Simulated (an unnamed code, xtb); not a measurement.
## Ranking isomers of CH3FS2

6 gas-phase structures of CH3FS2, found in a search over its isomers (lower ones may exist). Each was relaxed with GFN2-xTB; where two conformers were screened, the lower at r2SCAN-D4/def2-SVP is listed:

A. `FSCS`, a singlet
B. `CSSF`, a singlet
C. `C[S@](F)=S`, a singlet
D. `FCSS`, a singlet
E. `FC[SH]=S`, a singlet
F. `FC(S)S`, a singlet

Problem. Which do you expect lowest at r2SCAN-D4/def2-SVP, and how would the others follow?

Solution. Calculated order at r2SCAN-D4/def2-SVP: D (0.000), F (0.172), B (0.405), C (0.731), A (0.866), E (1.241) eV.

Energies above the lowest of each column, in eV; the last columns are at B3LYP/6-31G* geometries and were run for some of them only (a dash: not run or not comparable):

```json
{"structure": "D", "GFN2-xTB": "0.110", "HF/STO-3G": "0.000", "r2SCAN-D4/def2-SVP": "0.000", "B3LYP/6-31G*": "0.000", "CCSD(T)/def2-TZVP": "0.000"}
{"structure": "F", "GFN2-xTB": "0.810", "HF/STO-3G": "0.230", "r2SCAN-D4/def2-SVP": "0.172", "B3LYP/6-31G*": "0.280", "CCSD(T)/def2-TZVP": "0.276"}
{"structure": "B", "GFN2-xTB": "0.000", "HF/STO-3G": "0.579", "r2SCAN-D4/def2-SVP": "0.405", "B3LYP/6-31G*": "0.249", "CCSD(T)/def2-TZVP": "0.263"}
{"structure": "C", "GFN2-xTB": "0.220", "HF/STO-3G": "3.552", "r2SCAN-D4/def2-SVP": "0.731", "B3LYP/6-31G*": "0.622", "CCSD(T)/def2-TZVP": "–"}
{"structure": "A", "GFN2-xTB": "0.864", "HF/STO-3G": "0.765", "r2SCAN-D4/def2-SVP": "0.866", "B3LYP/6-31G*": "–", "CCSD(T)/def2-TZVP": "–"}
{"structure": "E", "GFN2-xTB": "1.170", "HF/STO-3G": "3.228", "r2SCAN-D4/def2-SVP": "1.241", "B3LYP/6-31G*": "–", "CCSD(T)/def2-TZVP": "–"}
```

CCSD(T)/def2-TZVP puts D lowest of those it was run on; GFN2-xTB picks B. CCSD(T)/def2-TZVP orders those it was run on as D (0.000), B (0.263), F (0.276) eV. Less than 1 kcal/mol parts B and F, so the order within that pair means little. Some further structures that were screened fall inside this span and aren't listed. Flexible structures stand in one conformer each, not always the lowest. Frequencies (B3LYP/6-31G*) were run for B, D, F alone.

Over these structures GFN2-xTB departs from r2SCAN-D4/def2-SVP by 0.289 eV on average once a common shift is removed. The r2SCAN-D4/def2-SVP energy: about 2.2 s on a shared host (unnamed code, xtb 6.7.1 (Pople sets with spherical d functions)).

Hardware used for the timed runs behind this: one thread of Arm Neoverse V1. The machines were shared, and the unnamed code was a development build.
